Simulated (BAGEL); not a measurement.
# NH (imidogen): UHF/aug-cc-pVTZ (density fitting with qzvpp-jkfit)

Aim: the vertical ionisation energy of NH (imidogen) at UHF/aug-cc-pVTZ (density fitting with qzvpp-jkfit), from 2 runs. 

Program for the calculation: BAGEL 1.2.2.

6 further runs of the same task are left out: 6 set aside as unsound or not needed.

## 1. The structure to begin with

The species is NH (2 atoms), meant as a triplet with charge 0. As SMILES, `[NH]`. The bond length is the measured one.

Bond lengths: N1–H2 1.036 Å.

## 2. The energy at UHF/aug-cc-pVTZ (density fitting with qzvpp-jkfit)

File calc.json:

```json
{ "bagel": [

{
  "title": "molecule",
  "basis": "aug-cc-pvtz.json",
  "df_basis": "qzvpp-jkfit",
  "angstrom": true,
  "geometry": [
    { "atom": "N", "xyz": [       0.000000,       0.000000,       0.000000 ] },
    { "atom": "H", "xyz": [       0.000000,       0.000000,       1.036210 ] }
  ]
},

{ "title": "uhf", "nopen": 2 },

{ "title": "print", "file": "orbitals.molden", "orbitals": true }

]}
```

The basis set aug-cc-pVTZ is read from a file made from the Basis Set Exchange's data (not shown).

Started as:

```console
$ BAGEL_NUM_THREADS=1 BAGEL calc.json > calc.out
```

What it wrote:

```text
* using 1 threads per process

  ===============================================================
  ===============================================================

  *** Geometry ***

  { "atom" : "N", "xyz" : [      0.000000,      0.000000,      0.000000 ] },
  { "atom" : "H", "xyz" : [      0.000000,      0.000000,      1.958153 ] },

  Number of auxiliary basis functions:       95

  Since a DF basis is specified, we compute 2- and 3-index integrals:
    o Being stored without compression. Storage requirement is 0.004 GB

  Number of basis functions:       69
  Number of electrons      :        8

    * METHOD: MOLECULE                             0.02

  *** Open-shell HF ***

  === Nuclear Repulsion ===
     3.5747970727

      * DIIS with orbital gradients will be used.

  === UHF iteration (aug-cc-pvtz.json) ===
      0        -54.92824726          0.03451114           0.00
      1        -54.97605244          0.00750958           0.00
      2        -54.98144756          0.00363321           0.00
      3        -54.98221155          0.00112529           0.00
      4        -54.98251504          0.00020144           0.00
      5        -54.98254795          0.00002964           0.00
      6        -54.98255301          0.00000907           0.00
      7        -54.98255461          0.00000498           0.00
      8        -54.98255519          0.00000075           0.00
      9        -54.98255519          0.00000024           0.00
     10        -54.98255519          0.00000009           0.00
     11        -54.98255519          0.00000003           0.00
     12        -54.98255519          0.00000001           0.00
    * SCF iteration converged.

    * S^2 (UHF) is 2.0166

    * Permanent dipole moment:
           (   -0.000000,    -0.000000,    -0.643567) a.u.

    * METHOD: UHF                                  0.08

    * METHOD: PRINT                                0.01

  ===============================================================
```

It took 0.26 s on 1 thread of Arm Neoverse V2, shared host.

## 3. The doublet cation at the same level

File hf.json:

```json
{ "bagel" : [

{
  "title" : "molecule",
  "basis" : "aug-cc-pvtz.json",
  "df_basis" : "qzvpp-jkfit",
  "angstrom" : true,
  "geometry" : [
    { "atom" : "N", "xyz" : [    0.000000,    0.000000,    0.000000 ] },
    { "atom" : "H", "xyz" : [    0.000000,    0.000000,    1.036210 ] }
  ]
},
{ "title" : "uhf", "charge" : 1, "nopen" : 1 },
{ "title" : "print", "file" : "orbitals.molden", "orbitals" : true }

]}
```

The basis set aug-cc-pVTZ is read from a file made from the Basis Set Exchange's data (not shown).

Started as:

```console
$ BAGEL_NUM_THREADS=1 BAGEL hf.json > hf.out
```

What it wrote:

```text
* using 1 threads per process

  ===============================================================
  ===============================================================

  *** Geometry ***

  { "atom" : "N", "xyz" : [      0.000000,      0.000000,      0.000000 ] },
  { "atom" : "H", "xyz" : [      0.000000,      0.000000,      1.958153 ] },

  Number of auxiliary basis functions:       95

  Since a DF basis is specified, we compute 2- and 3-index integrals:
    o Being stored without compression. Storage requirement is 0.004 GB

  Number of basis functions:       69
  Number of electrons      :        8

    * METHOD: MOLECULE                             0.02

  *** Open-shell HF ***

  === Nuclear Repulsion ===
     3.5747970727

      * DIIS with orbital gradients will be used.

  === UHF iteration (aug-cc-pvtz.json) ===
      0        -54.48449762          0.01759580           0.00
      1        -54.50786573          0.00476447           0.00
      2        -54.50988837          0.00135963           0.00
      3        -54.51020342          0.00027861           0.00
      4        -54.51022667          0.00006908           0.00
      5        -54.51023346          0.00001382           0.00
      6        -54.51023505          0.00000304           0.00
      7        -54.51023530          0.00000192           0.00
      8        -54.51023545          0.00000017           0.00
      9        -54.51023545          0.00000004           0.00
     10        -54.51023545          0.00000001           0.00
    * SCF iteration converged.

    * S^2 (UHF) is 0.7567

    * Permanent dipole moment:
           (   -0.000000,     0.000000,    -0.701329) a.u.

    * METHOD: UHF                                  0.07

    * METHOD: PRINT                                0.01

  ===============================================================
```

Wall time 0.24 s (1 thread of Arm Neoverse V2, shared host).

## 4. Results

At UHF/aug-cc-pVTZ (density fitting with qzvpp-jkfit):

| quantity | value |
| --- | --- |
| triplet NH: total energy | -54.98256 Eh |
| triplet NH: dipole moment | 1.64 D |
| triplet NH: ⟨S²⟩ | 2.017 |
| doublet cation: total energy | -54.51024 Eh |
| doublet cation: ⟨S²⟩ | 0.757 |
| vertical ionisation energy (to the doublet cation) | 12.852 eV |

In words: Removing an electron at fixed nuclei costs 12.85 eV (296 kcal/mol).
